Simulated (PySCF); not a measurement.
An unknown shows these calculated signals:

¹H NMR (300 MHz, computed): δ 1.96 (td, J = 8.1, 4.1 Hz, 2H), 1.79 (t, J = 4.1 Hz, 1H), 1.46 (sext, J = 8.2 Hz, 2H), 0.93 (t, J = 8.3 Hz, 3H).

¹³C{¹H} NMR (computed): δ 87.3 (C), 73.8 (CH), 26.4 (CH2), 23.0 (CH2), 16.1 (CH3).

[PySCF 2.14.0 with density-fitted response routines: J couplings at B3LYP/pcJ-1 (without the spin–dipole term); structure optimised with PBE0-D3(BJ)/def2-SVP; NMR shieldings at PBE0/pcSseg-1/GIAO; averaged over atoms made equivalent by symmetry, fast rotation or ring inversion; non-relativistic Hamiltonian; isolated molecule; one computed conformer]

Chemical shifts δ = σref − σ; TMS for ¹H (σ = 31.27 ppm) and ¹³C (σ = 184.41 ppm), all at this level.

Q: Which of these does the molecule contain: an NH or NH2 group, an S-methyl group, a Si–CH3 group, a C≡C triple bond, a CH3CH2 unit?

A: 
- An NH or NH2 group: no.
- An S-methyl group: no.
- A Si–CH3 group: no.
- A C≡C triple bond: yes (δC 73.8, 87.3; δH 1.79 (t)).
- A CH3CH2 unit: yes (δC 16.1, 26.4; δH 0.93 (t), 1.46 (sext)).

The data belong to 1-pentyne (SMILES C(CC#C)C); they needn't prove each group on their own.

Carbon signals by region: 2 at 50–100 ppm, 3 below 50 ppm.

Splittings below 1 Hz are ignored in the labels, and close J values are merged. Unscaled 3J(H,H) at this level run about 10 % above measured values. Shifts are as computed. Against solution values, carbons near 30 ppm lie about +2 ppm off and those near 130 ppm about +5 ppm. Of 1211 compounds with measured shifts, 218 miss one by over three times the rms of a fit or turn the order of signals round; such compounds aren't used in these exercises. Chain 3J(H,H) values assume equally populated staggered rotamers: (2 J gauche + J anti)/3.

Wall-clock times with 13 atoms in the input: PBE0/pcSseg-1 NMR shielding, 12 s; B3LYP/pcJ-1 indirect spin-spin coupling, 33 s. They ran on one thread (processor not recorded). The times give a sense of scale, and aren't a controlled comparison.
